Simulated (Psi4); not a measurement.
# C2H5B+ (SMILES B[CH+][CH2]): UCCSD/def2-SVPD

What is the energy change on altering one bond length of C2H5B+ at UCCSD/def2-SVPD? 

The calculation is run with Psi4 1.11.

1 further run of the same task is left out (it didn't finish).

## 1. The molecule

C2H5B+: 8 atoms, total charge +1, spin state doublet. As SMILES, `B[CH+][CH2]`. The coordinates come from a GFN2-xTB relaxation. This is one conformer, not always the lowest.

Bond lengths: B1–C2 1.512 Å, C2–C3 1.337 Å, B1–H4 1.176 Å, B1–H5 1.167 Å, C2–H6 1.102 Å, C3–H7 1.085 Å, C3–H8 1.087 Å. Angles: B1–C2–C3 135.1°, B1–C2–H6 106.7°, C3–C2–H6 118.1°, C2–B1–H4 115.3°, C2–B1–H5 127.0°, C2–C3–H7 122.9°, C2–C3–H8 122.6°, H4–B1–H5 117.6°, H7–C3–H8 114.4°.

## 2. A single-point energy at UCCSD/def2-SVPD

Contents of c2h5b.xyz:

```xyz
8
C2H5B
B     -0.894150     0.775980    -0.610660
C      0.137510     0.177030     0.318180
C      0.827730    -0.967230     0.355970
H     -1.996510     0.402290    -0.443950
H     -0.718060     1.598940    -1.419310
H      0.365890     0.945590     1.074650
H      0.469990    -1.887060    -0.094730
H      1.807600    -1.045530     0.819850
```

Contents of c2h5b_ase.py:

```python
import numpy as np
from ase.calculators.psi4 import Psi4
from ase.io import read

a = read('c2h5b.xyz')
calc = Psi4(atoms=a, method='ccsd', basis='def2-SVPD', memory='1600MB', num_threads=1, charge=1, multiplicity=2, label='c2h5b', reference='uhf')
calc.psi4.set_options({'puream': True, 'e_convergence': 1e-09, 'd_convergence': 1e-08, 'scf_type': 'pk', 'num_frozen_docc': 3, 'maxiter': 200})
a.calc = calc

print(f'energy: {a.get_potential_energy():.6f} eV')
```

Run with:

```
$ python c2h5b_ase.py
```

c2h5b.dat:

```text
[...]
  Running in c1 symmetry.
[...]
  Nuclear repulsion =   57.848903646416005
[...]
  Multiplicity = 2
[...]
  Nalpha       = 11
  Nbeta        = 10
[...]
    Number of basis functions: 100
[...]
   @UHF iter   1:  -102.80085084278384   -5.22954e-01   2.32224e-03 ADIIS/DIIS
[...]
   @UHF iter  16:  -102.88837962303388   -1.19798e-11   8.25147e-09 DIIS
[...]
   @S^2 Observed:                7.662262210E-01
[...]
    Orbital Energies [Eh]
    ---------------------
    Alpha Occupied:
       1A    -11.559441     2A    -11.550786     3A     -7.839865
       4A     -1.360314     5A     -1.101103     6A     -0.949417
       7A     -0.918523     8A     -0.836650     9A     -0.767880
      10A     -0.748152    11A     -0.664133
    Alpha Virtual:
      12A     -0.164378    13A     -0.124139    14A     -0.072868
      15A     -0.037866    16A     -0.032155    17A      0.003819
      18A      0.017343    19A      0.021149    20A      0.033352
      21A      0.057599    22A      0.062074    23A      0.079152
      24A      0.093762    25A      0.098514    26A      0.110076
[...]
  @UHF Final Energy:  -102.88837962303388
   => Energetics <=
    Nuclear Repulsion Energy =             57.8489036464160051
    One-Electron Energy =                -245.7681312223320447
    Two-Electron Energy =                  85.0308479528821550
    Total Energy =                       -102.8883796230338845
  UHF NO Occupations:
  HONO-2 :    9  A 1.9989881
  HONO-1 :   10  A 1.9945479
[...]
 Multipole Moments:
 ------------------------------------------------------------------------------------
     Multipole            Electronic (a.u.)      Nuclear  (a.u.)        Total (a.u.)
 ------------------------------------------------------------------------------------
 L = 1.  Multiply by 2.5417464519 to convert [e a0] to [Debye]
 Dipole X            :         -0.1431292            0.6306282            0.4874990
 Dipole Y            :          0.3276525           -0.6404347           -0.3127822
 Dipole Z            :         -0.0469112            0.4013734            0.3544621
 Magnitude           :                                                    0.6790665
[...]
      * MP2 total energy                      = -103.199349998973105
[...]
      * CCSD total energy                     = -103.247906948413856
```

Standard output:

```text
energy: -2809.518652 eV
```

Run time: 53 s. Hardware: 1 thread of AMD EPYC 9R45 (Zen 5), shared host; peak memory 1.2 GiB.

## 3. The distorted shape, same level

Contents of calc.py:

```python
import psi4

psi4.set_memory('1600 MB')
psi4.set_num_threads(1)
psi4.set_output_file('psi4.out', False)

molecule = psi4.geometry("""
1 2
B
C 1 1.511889
C 2 1.336848 1 135.13438
H 1 1.175855 2 115.25908 3 81.48819
H 1 1.167127 4 117.63026 2 -176.72506
H 2 1.102311 3 118.0612 1 -175.03436
H 3 1.084986 2 122.93386 6 158.42111
H 3 1.6304 7 114.42144 2 -178.49236
symmetry c1
no_reorient
no_com
""")

psi4.set_options({
    'reference': 'uhf',
    'puream': True,
    'e_convergence': 1e-09,
    'd_convergence': 1e-08,
    'scf_type': 'pk',
    'num_frozen_docc': 3,
    'maxiter': 200,
})

e_tot = psi4.energy("ccsd/def2-SVPD")
print('E =', round(e_tot, 9))
for k, v in sorted(psi4.core.scalar_variables().items()):
    print(f'{k:45s} {v:18.10f}')
```

Run with:

```
$ python calc.py
```

psi4.out:

```text
[...]
  Running in c1 symmetry.
[...]
  Nuclear repulsion =   56.401564225795219
[...]
  Multiplicity = 2
[...]
  Nalpha       = 11
  Nbeta        = 10
[...]
    Number of basis functions: 100
[...]
   @UHF iter   1:  -102.70262864702281   -6.63403e-01   2.51668e-03 DIIS/ADIIS
[...]
   @UHF iter  23:  -102.80041575195951   -6.38067e-12   4.29638e-09 DIIS
[...]
   @S^2 Observed:                7.909455289E-01
[...]
    Orbital Energies [Eh]
    ---------------------
    Alpha Occupied:
       1A    -11.583721     2A    -11.547033     3A     -7.837785
       4A     -1.348602     5A     -1.076933     6A     -0.944720
       7A     -0.866919     8A     -0.804187     9A     -0.763248
      10A     -0.702336    11A     -0.653652
    Alpha Virtual:
      12A     -0.161905    13A     -0.135453    14A     -0.090894
      15A     -0.061416    16A     -0.033223    17A     -0.012788
      18A      0.014556    19A      0.025468    20A      0.034405
      21A      0.049406    22A      0.055166    23A      0.069931
      24A      0.095889    25A      0.099807    26A      0.102588
[...]
  @UHF Final Energy:  -102.80041575195951
   => Energetics <=
    Nuclear Repulsion Energy =             56.4015642257952194
    One-Electron Energy =                -243.0508681118478762
    Two-Electron Energy =                  83.8488881340931442
    Total Energy =                       -102.8004157519595054
  UHF NO Occupations:
  HONO-2 :    9  A 1.9958946
  HONO-1 :   10  A 1.9856289
[...]
 Multipole Moments:
 ------------------------------------------------------------------------------------
     Multipole            Electronic (a.u.)      Nuclear  (a.u.)        Total (a.u.)
 ------------------------------------------------------------------------------------
 L = 1.  Multiply by 2.5417464519 to convert [e a0] to [Debye]
 Dipole X            :         -0.0484725            0.1559694            0.1074969
 Dipole Y            :          0.1933337           -0.2528357           -0.0595020
 Dipole Z            :         -0.4738393            1.3458767            0.8720374
 Magnitude           :                                                    0.8806505
[...]
      * MP2 total energy                      = -103.120106738477944
[...]
      * CCSD total energy                     = -103.173222624818663
```

The script printed:

```text
E = -103.173222625
CC D1 DIAGNOSTIC                                    0.0000000000
CC D2 DIAGNOSTIC                                    0.0000000000
CC NEW D1 DIAGNOSTIC                                0.0000000000
CC T1 DIAGNOSTIC                                    0.0522255803
CCSD CORRELATION ENERGY                            -0.3728068729
CCSD DOUBLES ENERGY                                -0.3728068729
CCSD ITERATIONS                                    24.0000000000
CCSD OPPOSITE-SPIN CORRELATION ENERGY              -0.3086440243
CCSD SAME-SPIN CORRELATION ENERGY                  -0.0641628485
CCSD SINGLES ENERGY                                 0.0000000000
CCSD TOTAL ENERGY                                -103.1732226248
CURRENT CORRELATION ENERGY                         -0.3728068729
CURRENT ENERGY                                   -103.1732226248
CURRENT REFERENCE ENERGY                         -102.8004157520
DD SOLVATION ENERGY                                 0.0000000000
HF KINETIC ENERGY                                 102.1588744634
HF POTENTIAL ENERGY                              -204.9592902154
HF TOTAL ENERGY                                  -102.8004157520
HF VIRIAL RATIO                                     2.0062798390
MP2 CORRELATION ENERGY                             -0.3196909865
MP2 DOUBLES ENERGY                                 -0.3196909865
MP2 OPPOSITE-SPIN CORRELATION ENERGY               -0.2551170506
MP2 SAME-SPIN CORRELATION ENERGY                   -0.0645739359
MP2 SINGLES ENERGY                                 -0.0000000000
MP2 TOTAL ENERGY                                 -103.1201067385
NUCLEAR REPULSION ENERGY                           56.4015642258
ONE-ELECTRON ENERGY                              -243.0508681118
PCM POLARIZATION ENERGY                             0.0000000000
PE ENERGY                                           0.0000000000
SCF ITERATION ENERGY                             -102.8004157520
SCF ITERATIONS                                     23.0000000000
SCF TOTAL ENERGY                                 -102.8004157520
TWO-ELECTRON ENERGY                                83.8488881341
```

It took 51 s on 1 thread of AMD EPYC 9R45 (Zen 5), shared host; peak memory 1.2 GiB.

## 4. Results

At UCCSD/def2-SVPD, 3 core orbitals frozen:

| quantity | value |
| --- | --- |
| first shape: total energy | -103.24791 Eh |
| first shape: HOMO energy (Hartree–Fock orbitals) (highest over α and β) | -18.07 eV |
| first shape: LUMO energy (Hartree–Fock orbitals) (lowest over α and β) | -6.99 eV |
| first shape: correlation energy (3 core orbitals frozen) | -359.5 mEh |
| first shape: ⟨S²⟩ of the reference determinant | 0.766 |
| first shape: T1 diagnostic | 0.040 |
| distorted shape: total energy | -103.17322 Eh |
| distorted shape: HOMO energy (Hartree–Fock orbitals) (highest over α and β) | -17.79 eV |
| distorted shape: LUMO energy (Hartree–Fock orbitals) (lowest over α and β) | -6.93 eV |
| distorted shape: correlation energy (3 core orbitals frozen) | -372.8 mEh |
| distorted shape: ⟨S²⟩ of the reference determinant | 0.791 |
| distorted shape: T1 diagnostic | 0.052 |
| energy change with the C3–H8 bond stretched from 1.087 to 1.630 Å | 2.032 eV |

What this shows: With the C3–H8 bond stretched from 1.087 to 1.630 Å the energy rises by 2.03 eV (47 kcal/mol). The first shape isn't relaxed at this level, so the change isn't measured from a minimum. The T1 diagnostic (distorted shape) of 0.052 is above the customary mark for such species, so a single reference may not serve.
